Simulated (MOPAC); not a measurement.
# MNDOD run of C3H6O3 (methoxymethyl formate)

What is the vertical ionisation energy of C3H6O3 (methoxymethyl formate) at MNDOD? 

Program for the calculation: MOPAC 23.2.5.

6 further runs of the same task are left out: 1 that didn't finish, 5 set aside as unsound or not needed.

## Step 1: The system as given

C3H6O3: 12 atoms, total charge 0, spin state singlet. SMILES: `COCOC=O`. The shape was relaxed beforehand at MNDOD. This is one conformer, not always the lowest.

Bond lengths: C1–O2 1.398 Å, O2–C3 1.399 Å, C3–O4 1.408 Å, O4–C5 1.358 Å, C5–O6 1.224 Å, C1–H7 1.116 Å, C1–H8 1.117 Å, C1–H9 1.118 Å, C3–H10 1.128 Å, C3–H11 1.126 Å, C5–H12 1.106 Å. Some angles: C1–O2–C3 121.4°, O2–C3–O4 107.0°, C3–O4–C5 127.3°, O4–C5–O6 121.9°, O2–C1–H7 107.0°, O2–C1–H8 113.0°, O2–C1–H9 112.0°, O2–C3–H10 109.7°, O2–C3–H11 114.2°, O4–C3–H10 105.8°.

## Step 2: The harmonic vibrations at MNDOD

Input file mol.mop:

```
MNDOD FORCE THERMO(298,398,100) AUX(PRECISION=9) THREADS=1
frequencies of C3H6O3

C     -0.424472 1    -1.887773 1    -0.156320 1
O      0.188162 1    -0.769098 1    -0.728910 1
C      1.052221 1     0.045590 1     0.010166 1
O      0.725987 1     1.379503 1    -0.300916 1
C     -0.378747 1     2.069109 1     0.084971 1
O     -1.186943 1     1.605200 1     0.878676 1
H     -1.080788 1    -2.336775 1    -0.938629 1
H     -1.054644 1    -1.634877 1     0.730015 1
H      0.322534 1    -2.658091 1     0.159320 1
H      2.111667 1    -0.102024 1    -0.347407 1
H      1.032768 1    -0.147686 1     1.119588 1
H     -0.416376 1     3.068036 1    -0.388258 1
```

Started as:

```console
$ mopac mol.mop
```

mol.out:

```text
MOPAC v23.2.5
MNDOD CALCULATION RESULTS
[...]
           Empirical Formula: C3 H6 O3  =    12 atoms
      MOLECULAR POINT GROUP   :   C1
[...]
 DIPOLE           X         Y         Z       TOTAL
 POINT-CHG.     0.469     0.464     1.000     1.198
 HYBRID        -0.211     0.323     0.076     0.393
 SUM            0.257     0.787     1.076     1.358
          GRADIENT NORM =   0.01438
[...]
          ZERO POINT ENERGY      63.179 KCAL/MOL
[...]
 FREQUENCY            54.00         C  1 -- O  2         +25.3% (999.0%)      0.0%
[...]
 FREQUENCY            80.05         C  1 -- H  9         +15.5% (463.6%)      1.2%
[...]
 FREQUENCY          3218.77         C  3 -- H 10         +55.9% ( 74.0%)     97.5%
[...]
 FREQUENCY          3233.65         C  1 -- H  7         +45.2% ( 69.0%)     98.3%
[...]
 FREQUENCY          3300.45         C  1 -- H  7         +53.1% ( 70.8%)     98.2%
[...]
 FREQUENCY          3324.52         C  5 -- H 12         +97.1% ( 99.9%)    100.0%
[...]
   TEMP. (K)   PARTITION FUNCTION   H.O.F.    ENTHALPY  HEAT CAPACITY ENTROPY
                                   KCAL/MOL   CAL/MOLE    CAL/K/MOL  CAL/K/MOL
 298.00  VIB.     0.8861D+02                  2566.6749    14.9992    17.5243
         ROT.     0.1522D+06                   888.3052     2.9809    26.6947
         INT.     0.1349D+08                  3454.9801    17.9801    44.2190
         TRA.     0.8266D+27                  1480.5087     4.9681    39.4043
         TOT.                     -127.225    4935.4888    22.9482    83.6233
 298.00  VIB.     0.8861D+02                  2566.6749    14.9992    17.5243
         ROT.     0.1522D+06                   888.3052     2.9809    26.6947
[...]
           FORCE CONSTANT IN CARTESIAN COORDINATES (Millidynes/A)
    ATOM   CHEMICAL       X               Y               Z
   NUMBER   SYMBOL  FORCE CONSTANT  FORCE CONSTANT  FORCE CONSTANT
      1       C       10.775145        9.358718        8.672941
      2       O       11.947985        7.736365        1.372474
      3       C       10.266719       10.534625        9.600465
      4       O        6.895523        1.283446       12.805543
      5       C       18.023287        3.473282       13.210277
      6       O       13.633639        0.992017        5.387309
      7       H        1.457488        5.454076        0.687244
      8       H        1.772988        1.861072        3.899015
      9       H        1.709658        1.578121        4.198496
     10       H        1.827878        0.975971        4.777927
[...]
 * JOB ENDED NORMALLY *
[...]
```

It took 0.33 s on 1 thread of AMD EPYC 7R43 (Zen 3), shared host.

## Step 3: The doublet cation: the energy at MNDOD

Input file calc.mop:

```
MNDOD CHARGE=1 DISP 1SCF DOUBLET UHF AUX(PRECISION=9) THREADS=1
C3H6O3 energy

C -0.424472 1 -1.887773 1 -0.156320 1
O 0.188162 1 -0.769098 1 -0.728910 1
C 1.052221 1 0.045590 1 0.010166 1
O 0.725987 1 1.379503 1 -0.300916 1
C -0.378747 1 2.069109 1 0.084971 1
O -1.186943 1 1.605200 1 0.878676 1
H -1.080788 1 -2.336775 1 -0.938629 1
H -1.054644 1 -1.634877 1 0.730015 1
H 0.322534 1 -2.658091 1 0.159320 1
H 2.111667 1 -0.102024 1 -0.347407 1
H 1.032768 1 -0.147686 1 1.119588 1
H -0.416376 1 3.068036 1 -0.388258 1
```

Started as:

```console
$ mopac calc.mop
```

calc.out:

```text
MOPAC v23.2.5
MNDOD CALCULATION RESULTS
[...]
           Empirical Formula: C3 H6 O3  =    12 atoms
      MOLECULAR POINT GROUP   :   C1
[...]
     SCF FIELD WAS ACHIEVED
[...]
                              SUM =        118.79886 KCAL/MOL = FINAL HEAT OF FORMATION
          TOTAL ENERGY            =      -1424.92842 EV
          ELECTRONIC ENERGY       =      -4728.46902 EV
          CORE-CORE REPULSION     =       3303.54060 EV
          COSMO AREA              =        123.14 SQUARE ANGSTROMS
          COSMO VOLUME            =        109.77 CUBIC ANGSTROMS
          IONIZATION POTENTIAL    =         16.203107 EV
          ALPHA SOMO LUMO (EV)    =        -16.259 -4.723
          BETA  SOMO LUMO (EV)    =        -16.203 -9.845
          NO. OF ALPHA ELECTRONS  =         18
          NO. OF BETA  ELECTRONS  =         17
          MOLECULAR WEIGHT        =         90.0786         POINT GROUP:  C1
[...]
                             CARTESIAN COORDINATES
   1    C       -0.424472000    -1.887773000    -0.156320000
   2    O        0.188162000    -0.769098000    -0.728910000
   3    C        1.052221000     0.045590000     0.010166000
   4    O        0.725987000     1.379503000    -0.300916000
   5    C       -0.378747000     2.069109000     0.084971000
   6    O       -1.186943000     1.605200000     0.878676000
   7    H       -1.080788000    -2.336775000    -0.938629000
   8    H       -1.054644000    -1.634877000     0.730015000
   9    H        0.322534000    -2.658091000     0.159320000
  10    H        2.111667000    -0.102024000    -0.347407000
  11    H        1.032768000    -0.147686000     1.119588000
  12    H       -0.416376000     3.068036000    -0.388258000
[...]
              NET ATOMIC CHARGES AND DIPOLE CONTRIBUTIONS
  ATOM NO.   TYPE          CHARGE      No. of ELECS.   s-Pop       p-Pop
    1          C           0.079155        3.9208     1.25491     2.66594
    2          O           0.102800        5.8972     1.82121     4.07599
    3          C           0.248069        3.7519     1.24943     2.50250
    4          O          -0.321036        6.3210     1.81484     4.50619
    5          C           0.391447        3.6086     1.24907     2.35948
    6          O          -0.320597        6.3206     1.88948     4.43112
    7          H           0.109360        0.8906     0.89064
    8          H           0.145285        0.8547     0.85471
    9          H           0.130077        0.8699     0.86992
   10          H           0.165750        0.8343     0.83425
   11          H           0.101767        0.8982     0.89823
   12          H           0.167924        0.8321     0.83208
 DIPOLE           X         Y         Z       TOTAL
 POINT-CHG.     1.953    -5.290    -0.913     5.713
 HYBRID         0.182    -0.228     0.207     0.358
 SUM            2.135    -5.518    -0.706     5.959
[...]
                    (S**2)  =    0.755993
[...]
 * JOB ENDED NORMALLY *
[...]
```

Wall time 0.06 s (1 thread of AMD EPYC 7R43 (Zen 3), shared host).

## Step 4: Results

Level: MNDOD.

```
                                          quantity            value
                   run 2, MNDOD: heat of formation  -127.2 kcal/mol
          run 2, MNDOD: lowest harmonic wavenumber          54 cm⁻¹
         run 2, MNDOD: highest harmonic wavenumber        3325 cm⁻¹
                   run 2, MNDOD: zero-point energy     264.3 kJ/mol
                      doublet cation: total energy     -52.36515 Eh
        doublet cation: HOMO energy (over α and β)        -16.20 eV
        doublet cation: LUMO energy (over α and β)         -9.85 eV
                 doublet cation: heat of formation   118.8 kcal/mol
                              doublet cation: ⟨S²⟩            0.756
vertical ionisation energy (to the doublet cation)        10.669 eV
```

In words: Removing an electron at fixed nuclei costs 10.67 eV (1029 kJ/mol). All 30 modes (run 2, MNDOD) are real, so the shape is a minimum at this level.
